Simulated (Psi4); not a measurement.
# CH2F2O (SMILES OC(F)F): B2PLYP/6-311+G(d,p) (density fitting for correlation)

Aim: the vertical singlet–triplet gap of CH2F2O at B2PLYP/6-311+G** (density fitting for correlation), from 2 runs. 

Program for the calculation: Psi4 1.11.

2 further runs of the same task are left out: 1 that didn't finish, 1 set aside as unsound or not needed.

**1. Starting point**

The species is CH2F2O (6 atoms), meant as a singlet with charge 0. SMILES: `OC(F)F`. The shape is that of a PBE0-D4/def2-TZVP optimisation. This is one conformer, not always the lowest.

Bond lengths: O1–C2 1.346 Å, C2–F3 1.355 Å, C2–F4 1.355 Å, O1–H5 0.966 Å, C2–H6 1.091 Å. Angles: O1–C2–F3 111.4°, O1–C2–F4 111.4°, F3–C2–F4 105.7°, O1–C2–H6 109.4°, F3–C2–H6 109.4°, F4–C2–H6 109.4°, C2–O1–H5 108.8°.

**2. The energy at B2PLYP/6-311+G(d,p) (density fitting for correlation)**

calc.dat reads:

```
memory 1600 MB

molecule {
  0 1
  O      0.095100     0.985600    -0.438500
  C      0.060600    -0.137800     0.302200
  F      0.876300    -1.092500    -0.208200
  F     -1.179700    -0.684300     0.315100
  H     -0.176600     0.772900    -1.340300
  H      0.366200     0.092100     1.323500
  symmetry c1
}

set globals {
  basis 6-311+G**
  puream true
  e_convergence 1e-09
  d_convergence 1e-08
  scf_type pk
  dft_radial_points 99
  dft_spherical_points 590
  num_frozen_docc 4
}

result, w = energy("b2plyp", return_wfn=True)
```

Started as:

```
$ psi4 calc.dat calc.out -n 1
```

calc.out:

```text
[...]
  Running in c1 symmetry.
[...]
  Nuclear repulsion =  134.988354426899463
[...]
  Multiplicity = 1
[...]
  Nalpha       = 17
  Nbeta        = 17
[...]
    Number of basis functions: 100
[...]
   @RKS iter   1:  -313.73465799414578   -3.62065e-01   6.01753e-03 DIIS/ADIIS
[...]
   @RKS iter  10:  -313.85075609763174   -1.56888e-11   7.11890e-09 DIIS
[...]
    Orbital Energies [Eh]
    ---------------------
    Doubly Occupied:
       1A    -25.383831     2A    -25.383813     3A    -19.784235
       4A    -10.850069     5A     -1.457812     6A     -1.385738
       7A     -1.239835     8A     -0.826347     9A     -0.704102
      10A     -0.668575    11A     -0.667612    12A     -0.574969
      13A     -0.548687    14A     -0.515510    15A     -0.493406
      16A     -0.479316    17A     -0.442374
[...]
  @RKS Final Energy:  -313.85075609763174
   => Energetics <=
    Nuclear Repulsion Energy =            134.9883544268994626
    One-Electron Energy =                -702.5691546138418744
    Two-Electron Energy =                 270.8365197609317079
    DFT Exchange-Correlation Energy =     -17.1064756716210837
    Empirical Dispersion Energy =           0.0000000000000000
    VV10 Nonlocal Energy =                  0.0000000000000000
    Total Energy =                       -313.8507560976317450
[...]
 Multipole Moments:
 ------------------------------------------------------------------------------------
     Multipole            Electronic (a.u.)      Nuclear  (a.u.)        Total (a.u.)
 ------------------------------------------------------------------------------------
 L = 1.  Multiply by 2.5417464519 to convert [e a0] to [Debye]
 Dipole X            :         -0.4315140            0.4640744            0.0325603
 Dipole Y            :         -2.1939245            2.4898762            0.2959517
 Dipole Z            :          0.0161742           -0.1188417           -0.1026675
 Magnitude           :                                                    0.3149416
[...]
```

Wall time 18 s (1 thread of Intel Xeon Platinum 8259CL at 2.50GHz (Skylake/Cascade Lake), shared host); peak memory 0.69 GiB.

**3. The triplet at the same level**

calc.py reads:

```python
import psi4

psi4.set_memory('1600 MB')
psi4.set_num_threads(1)
psi4.core.set_output_file('run.log', False)

m = psi4.geometry("""
0 3
O      0.17971295     1.86251407    -0.82864491
C      0.11451740    -0.26040426     0.57107523
F      1.65596700    -2.06452579    -0.39344098
F     -2.22930991    -1.29313959     0.59545270
H     -0.33372563     1.46056932    -2.53279992
H      0.69201771     0.17404378     2.50105253
units au
symmetry c1
""")

psi4.set_options({
    'reference': 'uks',
    'puream': True,
    'e_convergence': 1e-09,
    'd_convergence': 1e-08,
    'scf_type': 'pk',
    'dft_radial_points': 99,
    'dft_spherical_points': 590,
    'num_frozen_docc': 4,
    'maxiter': 200,
})

result = psi4.energy('b2plyp/6-311+G**')
print(f'total energy {result:.8f} hartree = {result * 27.211386:.5f} eV')
for k, v in sorted(psi4.core.scalar_variables().items()):
    print(f'{k:45s} {v:18.10f}')
```

Started as:

```
$ python calc.py
```

run.log:

```text
[...]
  Running in c1 symmetry.
[...]
  Nuclear repulsion =  134.988354512908330
[...]
  Multiplicity = 3
[...]
  Nalpha       = 18
  Nbeta        = 16
[...]
    Number of basis functions: 100
[...]
   @UKS iter   1:  -313.28889029215230    8.37026e-02   6.25966e-03 ADIIS/DIIS
[...]
   @UKS iter  42:  -313.45234143577193    1.27329e-11   4.94989e-09 DIIS
[...]
   @S^2 Observed:                2.008957169E+00
[...]
    Orbital Energies [Eh]
    ---------------------
    Alpha Occupied:
       1A    -25.530611     2A    -25.530005     3A    -19.882772
       4A    -10.962524     5A     -1.587932     6A     -1.518944
       7A     -1.338915     8A     -0.963598     9A     -0.825151
      10A     -0.792627    11A     -0.789250    12A     -0.691930
      13A     -0.685522    14A     -0.639041    15A     -0.634946
      16A     -0.587833    17A     -0.536736    18A     -0.095195
    Alpha Virtual:
      19A     -0.012789    20A      0.034646    21A      0.036300
      22A      0.106879    23A      0.125587    24A      0.131509
      25A      0.159061    26A      0.171511    27A      0.201273
[...]
  @UKS Final Energy:  -313.45234143577193
   => Energetics <=
    Nuclear Repulsion Energy =            134.9883545129083302
    One-Electron Energy =                -698.6308030488928580
    Two-Electron Energy =                 267.1743592038181987
    DFT Exchange-Correlation Energy =     -16.9842521036056269
    Empirical Dispersion Energy =           0.0000000000000000
    VV10 Nonlocal Energy =                  0.0000000000000000
    Total Energy =                       -313.4523414357719275
[...]
 Multipole Moments:
 ------------------------------------------------------------------------------------
     Multipole            Electronic (a.u.)      Nuclear  (a.u.)        Total (a.u.)
 ------------------------------------------------------------------------------------
 L = 1.  Multiply by 2.5417464519 to convert [e a0] to [Debye]
 Dipole X            :         -1.1661093            0.4640744           -0.7020349
 Dipole Y            :         -2.7688083            2.4898762           -0.2789321
 Dipole Z            :         -2.3943993           -0.1188417           -2.5132410
 Magnitude           :                                                    2.6243164
[...]
```

On the terminal:

```text
total energy -313.70946134 hartree = -8536.46924 eV
B2PLYP DOUBLE-HYBRID CORRECTION ENERGY             -0.2571199054
B2PLYP TOTAL ENERGY                              -313.7094613412
CURRENT ENERGY                                   -313.7094613412
CURRENT REFERENCE ENERGY                         -313.4523414358
DD SOLVATION ENERGY                                 0.0000000000
DFT FUNCTIONAL TOTAL ENERGY                      -313.4523414358
DFT TOTAL ENERGY                                 -313.7094613412
DFT VV10 ENERGY                                     0.0000000000
DFT XC ENERGY                                     -16.9842521036
DOUBLE-HYBRID CORRECTION ENERGY                    -0.2571199054
GRID ELECTRONS ALPHA                               17.9999998349
GRID ELECTRONS BETA                                15.9999998630
GRID ELECTRONS TOTAL                               33.9999996979
NUCLEAR REPULSION ENERGY                          134.9883545129
ONE-ELECTRON ENERGY                              -698.6308030489
PCM POLARIZATION ENERGY                             0.0000000000
PE ENERGY                                           0.0000000000
SCF ITERATION ENERGY                             -313.4523414358
SCF ITERATIONS                                     42.0000000000
SCF TOTAL ENERGY                                 -313.4523414358
TWO-ELECTRON ENERGY                               267.1743592038
XC GRID RADIAL POINTS                              99.0000000000
XC GRID SPHERICAL POINTS                          590.0000000000
XC GRID TOTAL POINTS                           338485.0000000000
```

It took 89 s on 1 thread of Intel Xeon Platinum 8259CL at 2.50GHz (Skylake/Cascade Lake), shared host; peak memory 0.69 GiB.

**4. Summary of results**

At B2PLYP/6-311+G** (density fitting for correlation), 4 core orbitals frozen:

| quantity | value |
| --- | --- |
| singlet: total energy | -314.09708 Eh |
| singlet: HOMO energy (SCF part's orbitals) | -12.04 eV |
| singlet: LUMO energy (SCF part's orbitals) | 0.93 eV |
| singlet: HOMO–LUMO gap (SCF part's orbitals) | 12.97 eV |
| triplet: total energy | -313.70946 Eh |
| triplet: HOMO energy (SCF part's orbitals) (highest over α and β) | -2.59 eV |
| triplet: ⟨S²⟩ | 2.009 |
| vertical energy of the triplet above the singlet | 10.548 eV |

At this shape the triplet lies 10.55 eV (1018 kJ/mol) above the singlet.
